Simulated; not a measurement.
# A relaxation, step by step

C2H4ClN (SMILES C#N.CCl), closed shell, PBE0-D4/def2-TZVP. Settings:

```yaml
hamiltonian: {xc: pbe0, dispersion: d4}
relax: {f_tol: 0.005, max_steps: 200}
```

Start (the SMILES describes the start alone):

```
8
angstrom
C 0.3138 0.2767 -2.1507
N 1.2708 0.7631 -1.6910
H -0.5802 -0.1771 -2.5704
C -0.0921 -0.1135 1.3639
Cl -1.4069 -0.8323 0.3723
H -0.5244 0.6793 2.0022
H 0.6681 0.3127 0.6823
H 0.3507 -0.9089 1.9912
```

```
step  energy less the last (meV)  largest force component (eV/Å)
   1                        62.3                           2.098
   2                         9.9                           0.238
   3                         3.1                           0.317
   4                         1.4                           0.156
   5                         0.5                           0.128
   6                         0.1                           0.061
   7                         0.0                           0.015
   8                         0.0                           0.001
```

Step 3, positions (Å) and forces (eV/Å):

| atom | x | y | z | Fx | Fy | Fz |
| --- | --- | --- | --- | --- | --- | --- |
| C1 | 0.354 | 0.299 | -2.175 | -0.317 | -0.163 | -0.148 |
| N2 | 1.311 | 0.803 | -1.806 | 0.239 | 0.124 | 0.105 |
| H3 | -0.546 | -0.175 | -2.512 | 0.074 | 0.036 | 0.045 |
| C4 | -0.106 | -0.122 | 1.378 | -0.084 | -0.045 | -0.175 |
| Cl5 | -1.456 | -0.852 | 0.454 | 0.206 | 0.112 | 0.133 |
| H6 | -0.517 | 0.666 | 2.007 | 0.023 | -0.039 | -0.043 |
| H7 | 0.615 | 0.283 | 0.665 | -0.118 | -0.066 | 0.128 |
| H8 | 0.344 | -0.903 | 1.988 | -0.022 | 0.041 | -0.044 |

Step 6, positions (Å) and forces (eV/Å):

| atom | x | y | z | Fx | Fy | Fz |
| --- | --- | --- | --- | --- | --- | --- |
| C1 | 0.353 | 0.296 | -2.174 | 0.045 | 0.026 | 0.000 |
| N2 | 1.315 | 0.808 | -1.819 | -0.037 | -0.021 | -0.005 |
| H3 | -0.547 | -0.184 | -2.493 | -0.009 | -0.006 | 0.005 |
| C4 | -0.109 | -0.122 | 1.376 | -0.061 | -0.032 | -0.018 |
| Cl5 | -1.446 | -0.838 | 0.446 | 0.014 | 0.008 | 0.007 |
| H6 | -0.519 | 0.659 | 2.009 | 0.007 | 0.009 | 0.012 |
| H7 | 0.613 | 0.289 | 0.676 | 0.027 | 0.015 | -0.012 |
| H8 | 0.341 | -0.907 | 1.978 | 0.013 | 0.000 | 0.012 |

Step 7, positions (Å) and forces (eV/Å):

| atom | x | y | z | Fx | Fy | Fz |
| --- | --- | --- | --- | --- | --- | --- |
| C1 | 0.352 | 0.295 | -2.175 | 0.001 | 0.001 | -0.002 |
| N2 | 1.312 | 0.807 | -1.815 | -0.001 | -0.001 | 0.000 |
| H3 | -0.547 | -0.186 | -2.495 | 0.000 | 0.000 | 0.001 |
| C4 | -0.111 | -0.123 | 1.375 | 0.015 | 0.009 | 0.003 |
| Cl5 | -1.446 | -0.835 | 0.443 | 0.005 | 0.003 | 0.011 |
| H6 | -0.517 | 0.658 | 2.013 | -0.015 | 0.002 | -0.002 |
| H7 | 0.614 | 0.291 | 0.678 | 0.001 | 0.001 | -0.008 |
| H8 | 0.342 | -0.906 | 1.977 | -0.006 | -0.015 | -0.003 |

Last step (8):

```
8
angstrom
C 0.3531 0.2940 -2.1759
N 1.3122 0.8070 -1.8153
H -0.5459 -0.1878 -2.4948
C -0.1100 -0.1220 1.3754
Cl -1.4471 -0.8334 0.4441
H -0.5180 0.6567 2.0148
H 0.6128 0.2938 0.6774
H 0.3427 -0.9083 1.9742
```

The run took about 14 s on 4 CPU threads of an Arm Neoverse V1 (shared host).
